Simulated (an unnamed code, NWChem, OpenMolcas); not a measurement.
# Redistribution: CH3FO + C3H8O → CH4O2 + C3H7F

Species: CH3FO `OCF`, singlet; C3H8O (1-propanol) `CCCO`, singlet; CH4O2 (methanediol) `OCO`, singlet; C3H7F `CCCF`, singlet. The partners trade F for OH; both sit on C, so the bond types are kept.

Shapes, held fixed at every level: PBE0-D4/def2-TZVP. Flexible molecules stand in one conformer, not always the lowest. Programs: unnamed code, NWChem 7.3.0, OpenMolcas 26.06. A level may come from different programs for different species; with the same settings they agree closely. Electronic energies: no zero-point or thermal term.

```json
{"level": "HF/STO-3G", "kind": "Hartree–Fock", "ΔE (kJ/mol)": "-9.1"}
{"level": "HF/3-21G", "kind": "Hartree–Fock", "ΔE (kJ/mol)": "-14.0"}
{"level": "HF/def2-SVP", "kind": "Hartree–Fock", "ΔE (kJ/mol)": "-9.3"}
{"level": "B3LYP/6-31G* (spherical functions)", "kind": "global hybrid", "ΔE (kJ/mol)": "-9.6"}
{"level": "PBE0/def2-SVP", "kind": "global hybrid", "ΔE (kJ/mol)": "-7.5"}
```

PBE0/def2-SVP gives ΔE = -7.5 kJ/mol; the levels span -14.0 to -7.5. The median of the levels is -9.3. No measured value is set beside it here. Rows in sets without polarisation functions are far from converged.
